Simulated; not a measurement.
Input for the program: R-B2PLYP/def2-TZVPPD on CH4 (SMILES C) with ghost functions. Files ending in .json are basis or fitting sets from the Basis Set Exchange.

Input:
```yaml
crystal:
  periodic: [false, false, false]
  atoms:
    - {symbol: C, position_ang: [0.19900332, 0.13941699, 0.07197742]}
    - {symbol: H, position_ang: [0.34348482, 0.56293121, -0.92090744]}
    - {symbol: H, position_ang: [0.34083633, 0.91552429, 0.82239711]}
    - {symbol: H, position_ang: [-0.81051269, -0.26232780, 0.14999723]}
    - {symbol: H, position_ang: [0.92211117, -0.65928477, 0.23290106]}
basis:
  gaussian:
    orbitals: def2-TZVPPD.json
    ghost_atoms:
      - {symbol: Si, position_ang: [-0.19513428, -0.87457000, 3.71907716]}
      - {symbol: Cl, position_ang: [0.24633524, 1.13151850, 3.95243144]}
      - {symbol: H, position_ang: [0.93674642, -1.52792546, 3.03540617]}
      - {symbol: H, position_ang: [-1.42602103, -0.99441191, 2.91545576]}
      - {symbol: H, position_ang: [-0.39542730, -1.46048924, 5.05901728]}
hamiltonian:
  xc: {name: B2PLYP}
magnetization: {spin_polarized: false}
correlation: {electrons: outside_noble_gas}
scf: {lower_state_search: off}
```

Q: Give the final energy of this run.

A: -40.4875 hartree.

Q: How many basis functions does it have, and what does it roughly cost on one machine?

A: 255 functions; around 8 core-seconds (rough).
